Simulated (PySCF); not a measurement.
Consider `CC[C@@H]1C[P@@H]1=S` (C4H9PS). Coordinates in Å; atoms count from 1 in this order:
```
C     1.7865    0.7441   -0.6172
C     0.5457   -0.0839   -0.9273
C    -0.0759   -0.6162    0.3397
C    -1.5450   -1.0873    0.3023
P    -1.2646    0.4705    1.2042
S    -1.8859    2.2124    0.6358
H     2.5319    0.1455   -0.0976
H     1.5153    1.5872    0.0163
H     2.2279    1.1274   -1.5331
H     0.8025   -0.9169   -1.5878
H    -0.1858    0.5450   -1.4433
H     0.5912   -1.2217    0.9442
H    -1.7878   -1.9992    0.8305
H    -2.0422   -0.9981   -0.6567
H    -1.2227    0.1070    2.5461
```

These are calculated values, ωB97X-D3(BJ)/ma-def2-SVP in PySCF (grid level 2) at geometries from GFN2-xTB. The prefix ma- adds one diffuse s and one diffuse p function on all atoms but H. Thermal corrections: GFN2-xTB frequencies, unscaled, ideal gas at 298.15 K and 1 bar, quasi-RRHO entropy.

Problem. What are the vertical and the adiabatic ionisation energy for forming the radical cation?

Solution. 8.54 eV vertical and 8.27 eV adiabatic, the latter with zero-point energy.

Problem. Where does the unpaired spin of the relaxed radical cation sit?

Solution. S6 (sulfur) 0.80, C3 (methine carbon) 0.16, C4 (methylene carbon) 0.08 (intrinsic atomic orbital populations).

Problem. What oxidation potential follows in DMF (IEF-PCM), on the absolute scale?

Solution. In the gas phase ΔG of oxidation is 8.249 eV, and solvation is -33.3 kJ/mol for the parent and -232.7 kJ/mol for the product, so the absolute potential is 6.18 V. The solvent is electrostatics only, on gas-phase structures; the absolute scale refers to an electron at rest in vacuum.

Problem. How far is −ε(HOMO) from the vertical value by ΔSCF?

Solution. −ε(HOMO) = 8.70 eV, which is 0.15 eV above the ΔSCF value.

Note: ma-def2-SVP is a small basis, whose errors can reach tens of kJ/mol.

Differences come from unrounded values, so a last digit can differ from that of the printed terms.

Timing: the PySCF run behind this (15 atoms in its input) took 15 min on one thread of Intel Xeon at 2.5 GHz, with a peak memory of 0.76 GiB. The host was shared with other jobs.
